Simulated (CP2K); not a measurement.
**UPBE-D4/TZV2P-MOLOPT-GTH (core potential, ngrids 4) run of CH4ClSi (SMILES C[SiH]Cl)**

Aim: the vertical doublet–quartet gap of CH4ClSi at UPBE-D4/TZV2P-MOLOPT-GTH (core potential, ngrids 4), from 2 runs. 

Program for the calculation: CP2K 2026.2.

1 further run of the same task is left out (set aside as unsound or not needed).

## (1) Starting point

CH4ClSi: 7 atoms, total charge 0, spin state doublet. As SMILES, `C[SiH]Cl`. Geometry: relaxed at PBE0-D4/def2-TZVP.

Bond lengths: C1–Si2 1.866 Å, Si2–Cl3 2.065 Å, C1–H4 1.093 Å, C1–H5 1.093 Å, C1–H6 1.091 Å, Si2–H7 1.491 Å. Angles: C1–Si2–Cl3 109.5°, C1–Si2–H7 111.8°, Cl3–Si2–H7 107.0°, Si2–C1–H4 109.9°, Si2–C1–H5 110.1°, Si2–C1–H6 110.9°, H4–C1–H5 108.7°, H4–C1–H6 108.7°, H5–C1–H6 108.6°.

## (2) The energy at UPBE-D4/TZV2P-MOLOPT-GTH (core potential, ngrids 4)

Contents of molecule.pdb:

```
HETATM    1 C    MOL A   1      -0.637   0.463  -0.329  1.00  0.00           C
HETATM    2 Si   MOL A   1       1.004  -0.393  -0.088  1.00  0.00          SI
HETATM    3 Cl   MOL A   1       0.685  -2.303   0.628  1.00  0.00          CL
HETATM    4 H    MOL A   1      -0.475   1.484  -0.683  1.00  0.00           H
HETATM    5 H    MOL A   1      -1.182   0.503   0.618  1.00  0.00           H
HETATM    6 H    MOL A   1      -1.249  -0.067  -1.060  1.00  0.00           H
HETATM    7 H    MOL A   1       1.854   0.312   0.914  1.00  0.00           H
END
```

Contents of calc.inp:

```
&GLOBAL
  PROJECT calc
  RUN_TYPE ENERGY
  PRINT_LEVEL MEDIUM
&END GLOBAL

&FORCE_EVAL
  METHOD QUICKSTEP
  &DFT
    BASIS_SET_FILE_NAME BASIS_MOLOPT
    POTENTIAL_FILE_NAME GTH_POTENTIALS
    MULTIPLICITY 2
    LSD T
    &QS
      METHOD GPW
      EPS_DEFAULT 1.0E-10
    &END QS
    &MGRID
      CUTOFF 280
      REL_CUTOFF 40
      NGRIDS 4
    &END MGRID
    &POISSON
      PERIODIC NONE
      POISSON_SOLVER MULTIPOLE
    &END POISSON
    &SCF
      SCF_GUESS ATOMIC
      EPS_SCF 1.0E-06
      MAX_SCF 40
      &OT
        MINIMIZER DIIS
        PRECONDITIONER FULL_SINGLE_INVERSE
      &END OT
      &OUTER_SCF
        EPS_SCF 1.0E-06
        MAX_SCF 8
      &END OUTER_SCF
    &END SCF
    # functional
    &XC
      &XC_FUNCTIONAL
        &GGA_X_PBE
        &END GGA_X_PBE
        &GGA_C_PBE
        &END GGA_C_PBE
      &END XC_FUNCTIONAL
      &VDW_POTENTIAL
        POTENTIAL_TYPE PAIR_POTENTIAL
        &PAIR_POTENTIAL
          TYPE DFTD4
          REFERENCE_FUNCTIONAL PBE
        &END PAIR_POTENTIAL
      &END VDW_POTENTIAL
    &END XC
    # extra output
    &PRINT
      &MOMENTS
        PERIODIC F
        REFERENCE COM
        MAX_MOMENT 1
      &END MOMENTS
      &MO_CUBES
        NLUMO 1
        NHOMO -1
        WRITE_CUBE F
      &END MO_CUBES
      &HIRSHFELD OFF
      &END HIRSHFELD
    &END PRINT
  &END DFT
  # structure
  &SUBSYS
    # vacuum box
    &CELL
      ABC 10.1 10.8 9
      PERIODIC NONE
    &END CELL
    &TOPOLOGY
      COORD_FILE_NAME molecule.pdb
      COORD_FILE_FORMAT PDB
      CONN_FILE_FORMAT OFF
      &CENTER_COORDINATES
      &END CENTER_COORDINATES
    &END TOPOLOGY
    &KIND C
      BASIS_SET TZV2P-MOLOPT-GTH-q4
      POTENTIAL GTH-PBE-q4
    &END KIND
    &KIND Si
      BASIS_SET TZV2P-MOLOPT-GTH-q4
      POTENTIAL GTH-PBE-q4
    &END KIND
    &KIND Cl
      BASIS_SET TZV2P-MOLOPT-GTH-q7
      POTENTIAL GTH-PBE-q7
    &END KIND
    &KIND H
      BASIS_SET TZV2P-MOLOPT-GTH-q1
      POTENTIAL GTH-PBE-q1
    &END KIND
  &END SUBSYS
&END FORCE_EVAL
```

The run is started by

```bash
$ OMP_NUM_THREADS=1 cp2k.psmp -i calc.inp -o calc.out
```

The log of the run:

```text
CP2K| version string:                                       CP2K version 2026.2
[...]
 GLOBAL| Method name                                                        CP2K
[...]
 GLOBAL| Run type                                                         ENERGY
[...]
 DFT| Spin unrestricted (spin-polarized) Kohn-Sham calculation               UKS
 DFT| Multiplicity                                                             2
[...]
 DFT| Charge                                                                   0
[...]
 FUNCTIONAL| GGA_X_PBE:
[...]
 FUNCTIONAL| GGA_C_PBE:
[...]
 QS| Method:                                                                 GPW
[...]
 QS| Density cutoff [a.u.]:                                                140.0
[...]
 QS| Relative density cutoff [a.u.]:                                        20.0
[...]
                             - Atoms:                                          7
[...]
                             - Spherical basis functions:                    102
[...]
 Number of electrons:                                                         10
[...]
     1 OT DIIS     0.80E-01    1.7     0.06493110       -25.1476525209 -2.51E+01
[...]
    36 OT DIIS     0.80E-01    1.9     0.00000090       -26.9781323150 -7.73E-10
  *** SCF run converged in    36 steps ***
[...]
  Overlap energy of the core charge distribution:               0.00000089280763
  Self energy of the core charge distribution:                -62.94866398774973
  Core Hamiltonian energy:                                     16.08998020976460
  Hartree energy:                                              27.15961300800359
  Exchange-correlation energy:                                 -7.27396142677070
  Dispersion energy:                                           -0.00510101104106
  Total energy:                                               -26.97813231498566
[...]
                     Mulliken Population Analysis
 #  Atom  Element  Kind  Atomic population (alpha,beta) Net charge  Spin moment
       1     C        1         2.239325     2.215804    -0.455129     0.023521
       2     SI       2         2.226797     1.360385     0.412819     0.866412
       3     CL       3         3.623551     3.568502    -0.192053     0.055049
       4     H        4         0.446246     0.447962     0.105792    -0.001716
       5     H        4         0.453873     0.430976     0.115152     0.022897
       6     H        4         0.444221     0.445260     0.110519    -0.001039
       7     H        4         0.565987     0.531111    -0.097099     0.034876
 # Total charge and spin       10.000000     9.000000     0.000000     1.000000
[...]
  Dipole moment [Debye]
    X= -0.6421317E+00 Y=  0.1629228E+01 Z= -0.5719561E+00  Total=      1.8422411
[...]
 HOMO - LUMO gap [eV] :    4.322069
 ENERGY| Total FORCE_EVAL ( QS ) energy [hartree]            -26.978132314985665
[...]
```

It took 68 s on 1 thread of Arm Neoverse V1, shared host; peak memory 0.7 GiB.

## (3) The quartet at the same level

molecule.pdb is that of step 2.

Contents of qs.inp:

```
&GLOBAL
   PROJECT_NAME qs
   RUN_TYPE ENERGY
   PRINT_LEVEL MEDIUM
&END GLOBAL

&FORCE_EVAL
   METHOD QS
   &DFT
      BASIS_SET_FILE_NAME BASIS_MOLOPT
      POTENTIAL_FILE_NAME GTH_POTENTIALS
      MULTIPLICITY 4
      UNRESTRICTED_KOHN_SHAM T
      &QS
         METHOD GPW
         EPS_DEFAULT 1.0E-10
      &END QS
      &MGRID
         CUTOFF 280
         REL_CUTOFF 40
         NGRIDS 4
      &END MGRID
      &POISSON
         PERIODIC NONE
         POISSON_SOLVER MULTIPOLE
      &END POISSON
      &SCF
         SCF_GUESS ATOMIC
         EPS_SCF 1.0E-06
         MAX_SCF 40
         &OT
            MINIMIZER DIIS
            PRECONDITIONER FULL_SINGLE_INVERSE
         &END OT
         &OUTER_SCF
            EPS_SCF 1.0E-06
            MAX_SCF 5
         &END OUTER_SCF
      &END SCF
      &XC
         &XC_FUNCTIONAL
            &GGA_X_PBE
            &END GGA_X_PBE
            &GGA_C_PBE
            &END GGA_C_PBE
         &END XC_FUNCTIONAL
         &VDW_POTENTIAL
            POTENTIAL_TYPE PAIR_POTENTIAL
            &PAIR_POTENTIAL
               TYPE DFTD4
               REFERENCE_FUNCTIONAL PBE
            &END PAIR_POTENTIAL
         &END VDW_POTENTIAL
      &END XC
      &PRINT
         &MOMENTS
            PERIODIC F
            REFERENCE COM
            MAX_MOMENT 1
         &END MOMENTS
         &MO_CUBES
            NLUMO 1
            NHOMO -1
            WRITE_CUBE F
         &END MO_CUBES
         &HIRSHFELD OFF
         &END HIRSHFELD
      &END PRINT
   &END DFT
   &SUBSYS
      &CELL
         ABC 10.1 10.8 9
         PERIODIC NONE
      &END CELL
      &TOPOLOGY
         COORD_FILE_NAME molecule.pdb
         COORD_FILE_FORMAT PDB
         CONN_FILE_FORMAT OFF
         &CENTER_COORDINATES
         &END CENTER_COORDINATES
      &END TOPOLOGY
      &KIND C
         BASIS_SET TZV2P-MOLOPT-GTH-q4
         POTENTIAL GTH-PBE-q4
      &END KIND
      &KIND Si
         BASIS_SET TZV2P-MOLOPT-GTH-q4
         POTENTIAL GTH-PBE-q4
      &END KIND
      &KIND Cl
         BASIS_SET TZV2P-MOLOPT-GTH-q7
         POTENTIAL GTH-PBE-q7
      &END KIND
      &KIND H
         BASIS_SET TZV2P-MOLOPT-GTH-q1
         POTENTIAL GTH-PBE-q1
      &END KIND
   &END SUBSYS
&END FORCE_EVAL
```

The run is started by

```bash
$ OMP_NUM_THREADS=1 cp2k.psmp -i qs.inp > qs.out 2>&1
```

The log of the run:

```text
CP2K| version string:                                       CP2K version 2026.2
[...]
 GLOBAL| Method name                                                        CP2K
[...]
 GLOBAL| Run type                                                         ENERGY
[...]
 DFT| Spin unrestricted (spin-polarized) Kohn-Sham calculation               UKS
 DFT| Multiplicity                                                             4
[...]
 DFT| Charge                                                                   0
[...]
 FUNCTIONAL| GGA_X_PBE:
[...]
 FUNCTIONAL| GGA_C_PBE:
[...]
 QS| Method:                                                                 GPW
[...]
 QS| Density cutoff [a.u.]:                                                140.0
[...]
 QS| Relative density cutoff [a.u.]:                                        20.0
[...]
                             - Atoms:                                          7
[...]
                             - Spherical basis functions:                    102
[...]
 Number of electrons:                                                         11
[...]
     1 OT DIIS     0.80E-01    1.7     0.07299289       -25.1998916715 -2.52E+01
[...]
    35 OT DIIS     0.80E-01    1.6     0.00000085       -26.7322745475 -6.28E-10
  *** SCF run converged in    35 steps ***
[...]
  Overlap energy of the core charge distribution:               0.00000089280763
  Self energy of the core charge distribution:                -62.94866398774973
  Core Hamiltonian energy:                                     16.24286168614248
  Hartree energy:                                              27.21037953231334
  Exchange-correlation energy:                                 -7.23175165992553
  Dispersion energy:                                           -0.00510101104106
  Total energy:                                               -26.73227454745286
[...]
                     Mulliken Population Analysis
 #  Atom  Element  Kind  Atomic population (alpha,beta) Net charge  Spin moment
       1     C        1         2.311200     2.076460    -0.387660     0.234739
       2     SI       2         2.985998     1.084266    -0.070264     1.901732
       3     CL       3         3.729934     3.173813     0.096253     0.556121
       4     H        4         0.434092     0.419670     0.146238     0.014422
       5     H        4         0.453402     0.429262     0.117336     0.024140
       6     H        4         0.445689     0.435734     0.118577     0.009955
       7     H        4         0.639686     0.380795    -0.020480     0.258891
 # Total charge and spin       11.000000     8.000000    -0.000000     3.000000
[...]
  Dipole moment [Debye]
    X= -0.1712335E+01 Y=  0.8203053E+00 Z=  0.1648934E+00  Total=      1.9058286
[...]
 HOMO - LUMO gap [eV] :    0.781594
 ENERGY| Total FORCE_EVAL ( QS ) energy [hartree]            -26.732274547452857
[...]
```

Run time: 2.2 min. Hardware: 1 thread of Arm Neoverse V1, shared host; peak memory 0.7 GiB.

## (4) Outcome

At UPBE-D4/TZV2P-MOLOPT-GTH (core potential, ngrids 4):

| quantity | value |
| --- | --- |
| doublet: total energy | -26.97813 Eh |
| doublet: dipole moment | 1.84 D |
| doublet: HOMO energy (highest over α and β) | -5.00 eV |
| doublet: LUMO energy (lowest over α and β) | -3.06 eV |
| doublet: dispersion energy | -13.39 kJ/mol |
| doublet: ⟨S²⟩ | 0.752 |
| quartet: total energy | -26.73227 Eh |
| quartet: dipole moment | 1.91 D |
| quartet: HOMO energy (highest over α and β) | -1.02 eV |
| quartet: dispersion energy | -13.39 kJ/mol |
| quartet: ⟨S²⟩ | 3.753 |
| vertical energy of the quartet above the doublet | 6.690 eV |

What this shows: At this shape the quartet lies 6.69 eV (645 kJ/mol) above the doublet.
